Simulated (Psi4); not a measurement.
**MP2/cc-pCVQZ (density fitting, density fitting for correlation, sweep point 7) run of HNO2 (SMILES O=NO)**

What is the vertical electron affinity of HNO2 at MP2/cc-pCVQZ (density fitting, density fitting for correlation, sweep point 7)? 

The results are computed with Psi4 1.11.

### 1 Starting point

HNO2 has 4 atoms, charge 0, and is taken as a singlet. SMILES: `O=NO`. The shape is that of a GFN2-xTB optimisation.

Bond lengths: O1–N2 1.181 Å, N2–O3 1.392 Å, O3–H4 0.968 Å. Angles: O1–N2–O3 113.7°, N2–O3–H4 106.9°.

### 2 The energy at MP2/cc-pCVQZ (density fitting, density fitting for correlation, sweep point 7)

Contents of calc.inp:

```
memory 1600 MB

molecule {
  O      0.80256669     0.08634159     2.78037294
  N      0.60340845    -0.77747112     0.73185313
  O     -0.67514245     0.78595599    -0.95499199
  H     -0.73081378    -0.09482646    -2.55723408
  units bohr
  symmetry c1
}

set {
  basis           cc-pCVQZ
  puream          true
  scf_type        df
  num_frozen_docc 0
}

energy('mp2')
print_variables()
```

Run with:

```sh
$ psi4 -i calc.inp -o calc.out -n 1
```

calc.out, shortened:

```text
[...]
  Running in c1 symmetry.
[...]
  Nuclear repulsion =   69.815417200840841
[...]
  Multiplicity = 1
[...]
  Nalpha       = 12
  Nbeta        = 12
[...]
    Number of basis functions: 282
[...]
   @DF-RHF iter   1:  -204.64415762049333   -7.31251e-01   1.75177e-03 DIIS/ADIIS
[...]
   @DF-RHF iter  13:  -204.73710740744863   -1.17382e-11   1.95053e-09 DIIS
[...]
    Orbital Energies [Eh]
    ---------------------
    Doubly Occupied:
       1A    -20.653317     2A    -20.642644     3A    -15.789997
       4A     -1.596175     5A     -1.411346     6A     -0.951367
       7A     -0.788875     8A     -0.729055     9A     -0.682501
      10A     -0.619797    11A     -0.527359    12A     -0.456307
[...]
  @DF-RHF Final Energy:  -204.73710740744863
   => Energetics <=
    Nuclear Repulsion Energy =             69.8154172008408409
    One-Electron Energy =                -419.4075693933605748
    Two-Electron Energy =                 144.8550447850711009
    Total Energy =                       -204.7371074074486330
[...]
 Multipole Moments:
 ------------------------------------------------------------------------------------
     Multipole            Electronic (a.u.)      Nuclear  (a.u.)        Total (a.u.)
 ------------------------------------------------------------------------------------
 L = 1.  Multiply by 2.5417464519 to convert [e a0] to [Debye]
 Dipole X            :          0.3635509           -0.4668098           -0.1032590
 Dipole Y            :         -0.2800947           -0.0751991           -0.3552938
 Dipole Z            :          0.7447103           -1.6570138           -0.9123035
 Magnitude           :                                                    0.9844764
[...]
```

Run time: 6.9 s. Hardware: 1 thread of AMD EPYC 7R43 (Zen 3), shared host; peak memory 0.53 GiB.

### 3 The doublet anion, same level

Contents of input.inp:

```
memory 1600 mb

molecule molecule1 {
  -1 2
  O      0.80256669     0.08634159     2.78037294
  N      0.60340845    -0.77747112     0.73185313
  O     -0.67514245     0.78595599    -0.95499199
  H     -0.73081378    -0.09482646    -2.55723408
  units au
  symmetry c1
}

set {
  basis cc-pCVQZ
  reference uhf
  puream true
  scf_type df
  num_frozen_docc 0
  maxiter 100
}

e_tot, wfn = energy('mp2', return_wfn=True)
```

Run with:

```sh
$ psi4 -i input.inp -o input.out -n 1
```

input.out, shortened:

```text
[...]
  Running in c1 symmetry.
[...]
  Nuclear repulsion =   69.815417200840841
[...]
  Multiplicity = 2
[...]
  Nalpha       = 13
  Nbeta        = 12
[...]
    Number of basis functions: 282
[...]
   @DF-UHF iter   1:  -204.58634384277340   -6.73437e-01   1.86879e-03 ADIIS/DIIS
[...]
   @DF-UHF iter  14:  -204.70939570230263   -8.80220e-11   9.37984e-09 DIIS
[...]
   @S^2 Observed:                7.688057974E-01
[...]
    Orbital Energies [Eh]
    ---------------------
    Alpha Occupied:
       1A    -20.332608     2A    -20.263589     3A    -15.373369
       4A     -1.256612     5A     -1.098135     6A     -0.651930
       7A     -0.463926     8A     -0.443079     9A     -0.398229
      10A     -0.289607    11A     -0.278463    12A     -0.121899
      13A     -0.046994
    Alpha Virtual:
      14A      0.304860    15A      0.533430    16A      0.564238
      17A      0.674120    18A      0.686492    19A      0.697928
      20A      0.747951    21A      0.772365    22A      0.823436
      23A      0.825589    24A      0.840681    25A      0.864627
[...]
  @DF-UHF Final Energy:  -204.70939570230263
   => Energetics <=
    Nuclear Repulsion Energy =             69.8154172008408409
    One-Electron Energy =                -427.5317661717680267
    Two-Electron Energy =                 153.0069532686245566
    Total Energy =                       -204.7093957023026292
  UHF NO Occupations:
  HONO-2 :   11  A 1.9970758
  HONO-1 :   12  A 1.9948733
[...]
 Multipole Moments:
 ------------------------------------------------------------------------------------
     Multipole            Electronic (a.u.)      Nuclear  (a.u.)        Total (a.u.)
 ------------------------------------------------------------------------------------
 L = 1.  Multiply by 2.5417464519 to convert [e a0] to [Debye]
 Dipole X            :          0.2065385           -0.4668098           -0.2602713
 Dipole Y            :         -0.0389950           -0.0751991           -0.1141941
 Dipole Z            :          0.6166686           -1.6570138           -1.0403452
 Magnitude           :                                                    1.0784710
[...]
```

It took 10 s on 1 thread of AMD EPYC 7R43 (Zen 3), shared host; peak memory 0.54 GiB.

### 4 What came out

Level: MP2/cc-pCVQZ (density fitting, density fitting for correlation, sweep point 7).

| quantity | value |
| --- | --- |
| singlet HNO2: total energy | -205.63738 Eh |
| singlet HNO2: HOMO energy (Hartree–Fock orbitals) | -12.42 eV |
| singlet HNO2: LUMO energy (Hartree–Fock orbitals) | 2.62 eV |
| singlet HNO2: HOMO–LUMO gap (Hartree–Fock orbitals) | 15.03 eV |
| singlet HNO2: correlation energy | -900.3 mEh |
| doublet anion: total energy | -205.60372 Eh |
| doublet anion: HOMO energy (Hartree–Fock orbitals) (highest over α and β) | -1.28 eV |
| doublet anion: LUMO energy (Hartree–Fock orbitals) (lowest over α and β) | 8.30 eV |
| doublet anion: correlation energy | -894.3 mEh |
| doublet anion: ⟨S²⟩ of the reference determinant | 0.769 |
| vertical electron affinity (to the doublet anion) | -0.916 eV |

What this shows: The anion lies 0.92 eV (88.4 kJ/mol) above the neutral: the electron isn't bound at this level, and such a value depends on the basis. Without diffuse functions anions come out too high.
